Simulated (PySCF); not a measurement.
Several orderings of computed values.

All species are isolated and taken at one optimised geometry (atoms past krypton carry core potentials, spin–orbit coupling is left out). Electronic properties by PySCF.

The conformers computed, where there is a choice (atom-mapped SMILES and torsion angles):
- `[CH3:1][S:2][c:3]1[p:4][c:5]([F:6])[p:7][cH:8][c:9]1[CH3:10]`: C1–S2–C3–P4 0°
- `[SiH3:1][S:2][c:3]1[cH:4][cH:5][n:6][cH:7][cH:8]1`: Si1–S2–C3–C4 179°
- `[OH:1][CH:2]1[CH2:3][CH2:4]1`: H–O1–C2–C3 -60°
- `[F:1][CH:2]([F:3])[C:4]([F:5])([F:6])[F:7]`: F1–C2–C4–F5 60°
- `[CH3:1][P:2]([CH3:3])(=[O:4])[OH:5]`: H–O5–P2–C1 -129°

Task: Rank by vertical ionisation energy, highest first (ΔSCF wB97X-D/def2-SVPD at PBE0-D3(BJ)/def2-SVP geometries).
A. `CSc1pc(F)pcc1C`
B. `[In]([Cl])([I])[Cl]`
C. `[CH+]1CC=CC=C1`
D. `[SiH3]Sc1ccncc1`

Result: C (15.32 eV), B (10.51 eV), D (8.91 eV), A (8.10 eV).

Task: Rank by lowest triplet excitation (Tamm–Dancoff), highest first (TDA CAM-B3LYP/aug-cc-pVTZ at PBE0-D3(BJ)/def2-TZVP geometries).
A. `C[C@@H]1CO1` (propylene oxide)
B. `CC(C)=O` (acetone)
C. `C1COC1` (oxetane)
D. `FC(F)C(F)(F)F` (pentafluoroethane)
E. `OC1CC1` (cyclopropanol)

Result: D (9.28 eV), A (7.09 eV), C (6.20 eV), E (5.99 eV), B (3.96 eV).

Task: Rank by lowest singlet excitation, highest first (TDDFT wB97X-D/def2-SVPD at PBE0-D3(BJ)/def2-SVP geometries).
A. `[SiH3]Sc1ccncc1`
B. `FC1=C[Se]CC1`
C. `C1=C[CH+]CC=C1`
D. `CSc1pc(F)pcc1C`

Result: A (5.10 eV), C (4.18 eV), B (4.02 eV), D (3.73 eV).

Task: Give the two extremes of that set as wavelengths.

Result: `CSc1pc(F)pcc1C`: 333 nm; `[SiH3]Sc1ccncc1`: 243 nm.

Task: Rank by smallest rotational constant, highest first (PBE0-D3(BJ)/def2-TZVP).
A. `FC(F)C(F)(F)F`
B. `CC(C)=O`
C. `OC1CC1`
D. `CP(C)(=O)O`

Result: C (5.961 GHz), B (4.966 GHz), D (3.772 GHz), A (2.007 GHz).

Task: Give the two extremes of that set in cm⁻¹.

Result: `FC(F)C(F)(F)F`: 0.0670 cm⁻¹; `OC1CC1`: 0.1988 cm⁻¹.

Task: Rank by HOMO energy, highest first (wB97X-D/def2-SVPD at PBE0-D3(BJ)/def2-SVP geometries).
A. `[Cl][In]([Cl])[I]`
B. `C1=C[CH+]CC=C1`
C. `[SiH3]SC1=CC=NC=C1`
D. `CSc1pc(F)pcc1C`
E. `FC1=C[Se]CC1`

Result: E (-7.62 eV), D (-8.07 eV), C (-8.82 eV), A (-10.16 eV), B (-15.09 eV).

Task: By how much do the two ends of that ranking differ?

Result: By 7.47 eV, between `FC1=C[Se]CC1` and `C1=C[CH+]CC=C1`.

Task: Rank by HOMO–LUMO gap, highest first (wB97X-D/def2-SVPD at PBE0-D3(BJ)/def2-SVP geometries).
A. `[Cl][In]([Cl])[I]`
B. `C1=C[CH+]CC=C1`
C. `[SiH3]Sc1ccncc1`
D. `FC1=C[Se]CC1`
E. `CSc1pc(F)pcc1C`

Result: C (9.45 eV), D (8.87 eV), A (8.47 eV), B (8.28 eV), E (7.53 eV).

Task: Give the two extremes of that set in kcal/mol.

Result: `CSc1pc(F)pcc1C`: 174 kcal/mol; `[SiH3]Sc1ccncc1`: 218 kcal/mol.

Wall time of the runs: TDDFT CAM-B3LYP/aug-cc-pVTZ (5 runs, 8 to 10 atoms), 28 to 43 s each; TDDFT wB97X-D/def2-SVPD (5 runs, 4 to 17 atoms), 29 s to 4.3 min each; PBE0-D3(BJ)/def2-TZVP geometry optimisation (4 runs, 8 to 12 atoms), 30 s to 3.4 min each. They ran on one thread of various AMD EPYC, Arm Neoverse and Intel Xeon processors (where recorded). This isn't a like-for-like benchmark. Some hosts were shared with other jobs.
